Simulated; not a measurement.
## Redistribution: C4H8 + C4H10O → C4H8O + C4H10

Species: C4H8 (cyclobutane) `C1CCC1`, singlet; C4H10O (2-methyl-1-propanol) `CC(C)CO`, singlet; C4H8O (cyclobutanol) `OC1CCC1`, singlet; C4H10 `CC(C)C`, singlet. The partners trade H for OH; both sit on C, so the bond types are kept.

Shapes, held fixed at every level: PBE0-D4/def2-TZVP. Flexible molecules stand in one conformer, not always the lowest. Programs: an electronic-structure code. Electronic energies: no zero-point or thermal term.

```
               level                    kind  ΔE (kJ/mol)  less CCSD(T)/CBS estimate core time (sum over the molecules)
       HF/def2-TZVPP            Hartree–Fock        -19.5                        0.0                                  –
   PBE-D4/def2-TZVPP                     GGA        -20.2                       -0.7                               27 s
r2SCAN-D4/def2-TZVPP                meta-GGA        -21.1                       -1.6                               41 s
  wB97M-V/def2-TZVPP  range-separated hybrid        -19.6                       -0.1                               91 s
  wB97X-V/def2-TZVPP  range-separated hybrid        -19.3                       +0.2                               72 s
   B2PLYP/def2-TZVPP           double hybrid        -19.7                       -0.2                               51 s
CCSD(T)/CBS estimate   coupled cluster or CI        -19.5                        0.0                             28 min
```

The highest level, CCSD(T)/CBS estimate, gives ΔE = -19.5 kJ/mol; the levels span -21.1 to -19.3. The column of differences is taken from that level and isn't an error. No measured value is set beside it here. The CBS estimate extrapolates MP2 from def2-TZVPP and def2-QZVPP and adds CCSD(T) − MP2 in the triple-zeta set, cores frozen. Core time is wall time times threads, on shared x86 and Arm servers, and rough.

Time and hardware: 27 of the runs behind this (inputs of 12 to 15 atoms) took 1.5 s to 6.7 min of wall time each (median 5.5 s), on 2 to 4 threads of various Arm Neoverse and Intel Xeon processors (where recorded). Among them: PBE-D4/def2-TZVPP single point (4 runs), 1.5 to 2.5 s each; CCSD(T)/def2-TZVPP single point (4 runs), 16 s to 6.7 min each. The times give a sense of scale, and aren't a controlled comparison. Some hosts were shared, so the times are rough. The program was a development build.
